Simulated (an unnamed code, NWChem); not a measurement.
# Worked example: vertical energy of the triplet above the singlet of C4H8O (ethyl vinyl ether)

C4H8O: 13 atoms, total charge 0, spin state singlet. SMILES: `C=COCC`. The coordinates come from a PBE0-D4/def2-TZVP relaxation. This is one conformer, not always the lowest.

Both states at this one shape; open shells run unrestricted unless said. 1 Eh = 27.2114 eV.

| level | program | singlet C4H8O (Eh) | triplet C4H8O (Eh) |
| --- | --- | --- | --- |
| HF/3-21G | unnamed code | -229.676539 | -229.535004 |
| M06-2X/cc-pVDZ | NWChem | -232.335105 | -232.159304 |
| RPA@PBE0/cc-pVDZ, 5 core orbitals frozen | unnamed code | -232.041542 | -231.869233 |

Q: Work out the vertical gap, second state less first, at each level.

A: 
1. HF/3-21G: -229.535004 − (-229.676539) = 0.141535 Eh = 3.85 eV.
2. M06-2X/cc-pVDZ: -232.159304 − (-232.335105) = 0.175801 Eh = 4.78 eV.
3. RPA@PBE0/cc-pVDZ: -231.869233 − (-232.041542) = 0.172309 Eh = 4.69 eV.

No measured value is set beside it here; the levels span 3.85 to 4.78 eV. Hartree–Fock favours the state with fewer electron pairs, since it lacks pair correlation.

Wall times with 13 atoms in the input: unnamed code (4 runs), 1.6 to 60 s each. They ran on one thread of various Arm Neoverse and Intel Xeon processors. The hosts were shared with other jobs. The unnamed code was a development build.
